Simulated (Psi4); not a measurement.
# CH4S2 (methyl hydrodisulfide) at HF/3-21G

What is the vertical singlet–triplet gap of CH4S2 (methyl hydrodisulfide) at HF/3-21G? 

Program for the calculation: Psi4 1.11.

2 further runs of the same task are left out: 2 set aside as unsound or not needed.

## 1. The molecule

CH4S2: 7 atoms, total charge 0, spin state singlet. As SMILES, `CSS`. The coordinates come from a PBE0-D4/def2-TZVP relaxation. This is one conformer, not always the lowest.

Bond lengths: C1–S2 1.802 Å, S2–S3 2.037 Å, C1–H4 1.090 Å, C1–H5 1.089 Å, C1–H6 1.093 Å, S3–H7 1.349 Å. Angles: C1–S2–S3 103.0°, S2–C1–H4 111.1°, S2–C1–H5 110.8°, S2–C1–H6 106.0°, S2–S3–H7 99.3°, H4–C1–H5 110.4°, H4–C1–H6 109.2°, H5–C1–H6 109.3°.

## 2. Energy and forces at HF/3-21G

The input, ch4s2.xyz:

```xyz
7
CH4S2
C     -0.757700     0.531000    -0.254500
S      0.410700     0.313400     1.100600
S      1.938900    -0.712100     0.227800
H     -1.170500    -0.425600    -0.574100
H     -0.285300     1.039300    -1.094100
H     -1.562500     1.156200     0.139800
H      1.487600    -1.970200     0.408600
```

The input, run_ase.py:

```python
import numpy as np
from ase.calculators.psi4 import Psi4
from ase.io import read

a = read('ch4s2.xyz')
calc = Psi4(atoms=a, method='scf', basis='3-21G', memory='1600MB', num_threads=1, charge=0, multiplicity=1, label='ch4s2')
calc.psi4.set_options({'puream': True, 'e_convergence': 1e-09, 'd_convergence': 1e-08, 'scf_type': 'pk'})
a.calc = calc

forces = a.get_forces()
print(f'energy: {a.get_potential_energy():.6f} eV')
print('forces / eV A^-1')
print(np.round(forces, 5))
```

Started as:

```sh
$ python run_ase.py
```

ch4s2.dat:

```text
[...]
  Running in c1 symmetry.
[...]
  Nuclear repulsion =  150.145612430684537
[...]
  Multiplicity = 1
[...]
  Nalpha       = 21
  Nbeta        = 21
[...]
    Number of basis functions: 43
[...]
   @RHF iter   1:  -831.02971530009575   -2.89555e-01   4.76409e-03 DIIS/ADIIS
[...]
   @RHF iter  11:  -831.06522782976003   -3.86535e-12   5.57144e-09 DIIS
[...]
    Orbital Energies [Eh]
    ---------------------
    Doubly Occupied:
       1A    -91.338577     2A    -91.337497     3A    -11.216155
       4A     -8.942413     5A     -8.940414     6A     -6.617270
       7A     -6.615567     8A     -6.614180     9A     -6.612174
      10A     -6.610952    11A     -6.609135    12A     -1.113442
      13A     -0.990660    14A     -0.834793    15A     -0.621057
      16A     -0.612880    17A     -0.567645    18A     -0.520612
      19A     -0.454599    20A     -0.386186    21A     -0.371728
[...]
  @RHF Final Energy:  -831.06522782976003
   => Energetics <=
    Nuclear Repulsion Energy =            150.1456124306845368
    One-Electron Energy =               -1446.5658075162293699
    Two-Electron Energy =                 465.3549672557849135
    Total Energy =                       -831.0652278297600333
[...]
 Multipole Moments:
 ------------------------------------------------------------------------------------
     Multipole            Electronic (a.u.)      Nuclear  (a.u.)        Total (a.u.)
 ------------------------------------------------------------------------------------
 L = 1.  Multiply by 2.5417464519 to convert [e a0] to [Debye]
 Dipole X            :          3.6514938           -4.4391719           -0.7876781
 Dipole Y            :         -0.4547747            0.1144317           -0.3403430
 Dipole Z            :          2.3548055           -2.8352872           -0.4804818
 Magnitude           :                                                    0.9834291
[...]
  -Total Gradient:
     Atom            X                  Y                   Z
    ------   -----------------  -----------------  -----------------
       1        0.026681120221    -0.005935166630     0.027831526464
       2        0.036862571394    -0.037167022392    -0.057437161678
       3       -0.056733436362     0.038450906234     0.032429606564
       4       -0.003019916721    -0.006863394267    -0.001834465413
       5        0.003237031924     0.003978015133    -0.005795659028
       6       -0.005445949941     0.004690455989     0.003773468944
       7       -0.001581420516     0.002846205929     0.001032684142
[...]
```

On the terminal:

```text
energy: -22614.436726 eV
forces / eV A^-1
[[-1.372    0.3052  -1.43115]
 [-1.89555  1.91121  2.95354]
 [ 2.91735 -1.97723 -1.6676 ]
 [ 0.15529  0.35293  0.09433]
 [-0.16645 -0.20456  0.29802]
 [ 0.28004 -0.24119 -0.19404]
 [ 0.08132 -0.14636 -0.0531 ]]
```

Wall time 2.6 s (1 thread of Intel Xeon Platinum 8259CL at 2.50GHz (Skylake/Cascade Lake), shared host); peak memory 0.2 GiB.

## 3. The triplet

ch4s2.xyz is that of step 2.

The input, calc.py:

```python
import psi4

psi4.set_memory(1600000000)
psi4.set_num_threads(1)
psi4.core.set_output_file('run.log', False)

with open('ch4s2.xyz') as f:
    atoms = ''.join(f.readlines()[2:])
geom = psi4.geometry('0 3\n' + atoms + 'symmetry c1')

psi4.set_options({
    'basis': '3-21G',
    'reference': 'uhf',
    'puream': True,
    'e_convergence': 1e-09,
    'd_convergence': 1e-08,
    'scf_type': 'pk',
    'maxiter': 100,
})

E, wfn = psi4.gradient("scf", return_wfn=True)
psi4.oeprop(wfn, "MAYER_INDICES", "LOWDIN_CHARGES", "QUADRUPOLE")
print('gradient / Eh bohr^-1')
print(E.np.round(6))
print(f'energy = {wfn.energy():.10f} Eh')
```

Started as:

```sh
$ python calc.py
```

run.log, shortened:

```text
[...]
  Running in c1 symmetry.
[...]
  Nuclear repulsion =  150.145612430684537
[...]
  Multiplicity = 3
[...]
  Nalpha       = 22
  Nbeta        = 20
[...]
    Number of basis functions: 43
[...]
   @UHF iter   1:  -830.85076513978606   -1.10604e-01   5.63129e-03 ADIIS/DIIS
[...]
   @UHF iter  18:  -830.91324904824046   -4.54747e-13   4.67099e-09 DIIS
[...]
   @S^2 Observed:                2.012349974E+00
[...]
  @UHF Final Energy:  -830.91324904824046
   => Energetics <=
    Nuclear Repulsion Energy =            150.1456124306845368
    One-Electron Energy =               -1446.6666153089213367
    Two-Electron Energy =                 465.6077538299961702
    Total Energy =                       -830.9132490482404592
  UHF NO Occupations:
  HONO-2 :   20  A 1.9966796
  HONO-1 :   21  A 1.0000000
[...]
  -Total Gradient:
     Atom            X                  Y                   Z
    ------   -----------------  -----------------  -----------------
       1        0.041058401237    -0.017249903104     0.011386279727
       2        0.159153033727    -0.118772717496    -0.118024193768
       3       -0.185776832430     0.123228402207     0.100389658369
       4       -0.007024216258    -0.003538916292    -0.001469301155
       5       -0.002568978926     0.006308376513    -0.005605627650
       6       -0.003432169012     0.005695928682     0.010656060943
       7       -0.001409238340     0.004328829487     0.002667123527
[...]
 Multipole Moments:
 ------------------------------------------------------------------------------------
     Multipole            Electronic (a.u.)      Nuclear  (a.u.)        Total (a.u.)
 ------------------------------------------------------------------------------------
 L = 1.  Multiply by 2.5417464519 to convert [e a0] to [Debye]
 Dipole X            :          2.8363054           -4.4391719           -1.6028664
 Dipole Y            :          0.0277553            0.1144317            0.1421870
 Dipole Z            :          2.6819577           -2.8352872           -0.1533295
 Magnitude           :                                                    1.6164492
 L = 2.  Multiply by 1.3450342976 to convert [e a0^2] to [Debye ang]
 Quadrupole XX       :       -202.8958565          174.5534239          -28.3424326
 Quadrupole XY       :         88.7014893          -87.2709723            1.4305170
[...]
```

On the terminal:

```text
gradient / Eh bohr^-1
[[ 0.041058 -0.01725   0.011386]
 [ 0.159153 -0.118773 -0.118024]
 [-0.185777  0.123228  0.10039 ]
 [-0.007024 -0.003539 -0.001469]
 [-0.002569  0.006308 -0.005606]
 [-0.003432  0.005696  0.010656]
 [-0.001409  0.004329  0.002667]]
energy = -830.9132490482 Eh
```

Run time: 2.5 s. Hardware: 1 thread of Intel Xeon Platinum 8259CL at 2.50GHz (Skylake/Cascade Lake), shared host; peak memory 0.18 GiB.

## 4. Results

At HF/3-21G:

| quantity | value |
| --- | --- |
| singlet: total energy | -831.06523 Eh |
| singlet: dipole moment | 2.50 D |
| singlet: HOMO energy | -10.12 eV |
| singlet: LUMO energy | 3.10 eV |
| singlet: HOMO–LUMO gap | 13.21 eV |
| singlet: largest force on an atom | 3.996 eV/Å |
| triplet: total energy | -830.91325 Eh |
| triplet: dipole moment | 4.11 D |
| triplet: HOMO energy (highest over α and β) | -5.61 eV |
| triplet: LUMO energy (lowest over α and β) | -0.70 eV |
| triplet: ⟨S²⟩ | 2.012 |
| triplet: largest force on an atom | 12.572 eV/Å |
| vertical energy of the triplet above the singlet | 4.136 eV |

What this shows: At this shape the triplet lies 4.14 eV (399 kJ/mol) above the singlet. The largest force (singlet) is 4.00 eV/Å: the shape isn't a stationary point for this species at this level.
